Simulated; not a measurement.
Start from `CC(Cl)/C=C/O` and change one atom or group to get `C=CC(C)Cl`.

PBE0-D4/def2-TZVP geometries, multiplicity 1. Each molecule was computed in one conformer, which needn't be the lowest.

```csv
property,`CC(Cl)/C=C/O`
HOMO energy (ωB97M-V/def2-TZVPP) / eV,-9.01
HOMO–LUMO gap (PBE/def2-TZVPP) / eV,4.70
HOMO energy (PBE0/def2-TZVPP) / eV,-6.81
HOMO–LUMO gap (ωB97M-V/def2-TZVPP) / eV,11.12
size of the dipole moment (ωB97M-V/def2-TZVPP) / D,3.29
LUMO energy (ωB97M-V/def2-TZVPP) / eV,2.11
```

Q: Give the same properties after the change, and the shifts. (An estimate is asked.)

A: The calculation gave: 
```json
{"property": "HOMO energy (ωB97M-V/def2-TZVPP) / eV", "`C=CC(C)Cl`": "-10.05", "shift": "-1.04"}
{"property": "HOMO–LUMO gap (PBE/def2-TZVPP) / eV", "`C=CC(C)Cl`": "5.24", "shift": "0.54"}
{"property": "HOMO energy (PBE0/def2-TZVPP) / eV", "`C=CC(C)Cl`": "-7.81", "shift": "-1.00"}
{"property": "HOMO–LUMO gap (ωB97M-V/def2-TZVPP) / eV", "`C=CC(C)Cl`": "11.84", "shift": "0.72"}
{"property": "size of the dipole moment (ωB97M-V/def2-TZVPP) / D", "`C=CC(C)Cl`": "2.02", "shift": "-1.27"}
{"property": "LUMO energy (ωB97M-V/def2-TZVPP) / eV", "`C=CC(C)Cl`": "1.78", "shift": "-0.33"}
```

With PBE0 the HOMO falls by 1.00 eV and the LUMO falls by 0.43 eV, so the gap widens by about 0.57 eV. PBE moves the HOMO by -1.01 eV and ωB97M-V by -1.04 eV. Dipoles are sizes alone; their direction can turn.

Positive LUMOs are unbound, so they and the gaps depend on the basis.

Wall-clock times of runs on species here (12 to 13 atoms): PBE0-D4/def2-TZVPP single point (2 runs), 3.2 to 7 s each on 2 to 4 threads, plus one NVIDIA H100 GPU for one of the runs; PBE0-D4/def2-TZVP vibrational analysis, 2.8 min on 4 threads. They ran on AMD EPYC 7R13 or Arm Neoverse V1. The hosts and some GPUs were shared, so the times are rough. The program was a development build.
